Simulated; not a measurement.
System: methoxysilane, CH6OSi, net charge 0, singlet state. 
Coordinates optimised at B3LYP-D3(BJ)/def2-TZVP:
```xyz
9

Si     1.0072     0.2847     0.1736
O     -0.3092    -0.5077    -0.4154
C     -1.6411    -0.1893    -0.0463
H      2.1880    -0.3427    -0.4511
H      1.0809     0.1649     1.6527
H      0.9516     1.7305    -0.1643
H     -1.8932     0.8414    -0.3167
H     -1.7973    -0.3187     1.0297
H     -2.3104    -0.8637    -0.5797
```


Property: enthalpy of formation at 298 K (from the atomisation energy, B3LYP-D3(BJ)/def2-TZVP harmonic zero-point and thermal terms from the program, and the atoms' enthalpies of formation in the G2/97 table, which holds older values for B and Si; no spin-orbit terms, and no core term in the frozen-core levels), in kJ/mol. Cores are frozen in the correlated levels unless marked. Open shells are spin-unrestricted. Spin-orbit coupling is left out. Non-relativistic. The coupled-cluster limit lacks core correlation, which all-electron functionals hold. Basis-set limits of correlation are two-point, X^-3; Hartree-Fock from the larger set (for Q and 5 zeta extrapolated as (X+1)exp(-9√X)).

```csv
level,program,enthalpy of formation at 298 K (kJ/mol),minus last row
PBE0-D4/def2-TZVP,unnamed code + dftd4,-216.4,39.0
wB97M-V/def2-TZVPD,unnamed code,-251.5,3.9
RI-MP2/cc-pV(T+d)Z,unnamed code,-194.6,60.8
SCS-MP2/aug-cc-pV(Q+d)Z,unnamed code,-276.5,-21.1
SCS-MP2/cc-pV(Q+d)Z,unnamed code,-268.2,-12.8
"CCSD/CBS(aug-cc-pV(T+d)Z,aug-cc-pV(Q+d)Z)",unnamed code,-222.4,33.0
"CCSD(T)/CBS(cc-pV(Q+d)Z,cc-pV(5+d)Z)",unnamed code,-255.4,0.0
```
